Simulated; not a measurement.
Input for the program: R-PBE/def2-TZVPPD on SiH4 (SMILES [SiH4]). Files ending in .json are basis or fitting sets from the Basis Set Exchange.

Input:
```yaml
crystal:
  periodic: [false, false, false]
  atoms:
    - {symbol: Si, position_ang: [-0.04433032, -0.18276299, 0.20917285]}
    - {symbol: H, position_ang: [1.43163126, -0.12884760, 0.25234098]}
    - {symbol: H, position_ang: [-0.49516683, -0.20174525, -1.20284866]}
    - {symbol: H, position_ang: [-0.61763443, 1.00632505, 0.87815218]}
    - {symbol: H, position_ang: [-0.52962084, -1.40791711, 0.88265490]}
basis:
  gaussian:
    orbitals: def2-TZVPPD.json
hamiltonian:
  xc: {name: PBE}
scf: {lower_state_search: off}
```

It printed:

```
WARN dft: RAYON_NUM_THREADS=1 ignored (pool sized by the plan → 1); use --threads N
Functional definition: PBE
these checks for a lower state are left out or cut short: stability, starts, cluster_reference, orbital_swaps, neighbouring_geometries, increment
integrals: 0.02 GiB planned
541 factors; their error is unknown
mean field: 0.26 GiB planned
mean field evaluation 1: about -7937.3018 eV, gradient 1.4e1 eV
mean field evaluation 2: about -7937.9173 eV, gradient 8.1e0 eV
mean field evaluation 4: about -7938.1651 eV, gradient 1.4e-1 eV
mean field evaluation 8: about -7938.1514 eV, gradient 2.7e-1 eV
mean field evaluation 16: about -7938.1515 eV, gradient 1.6e-6 eV
mean field -7938.15147770 eV, -291.7216861333 hartree, gradient 1.6e-6 eV, S^2 0.000000; 0 other end points of the search recorded, 0 dependent functions left out
reference -7938.15151208 eV, -291.7216873965 hartree; 9, 9 occupied and 107, 107 virtual orbitals, 541 factors
Total energy: -7938.15151208 eV, -291.7216873965 hartree
Checks for a lower state left out: stability, starts, cluster_reference, orbital_swaps, neighbouring_geometries, increment
```

The run converged.

Cost: about 0.6 core-seconds (a rough figure).
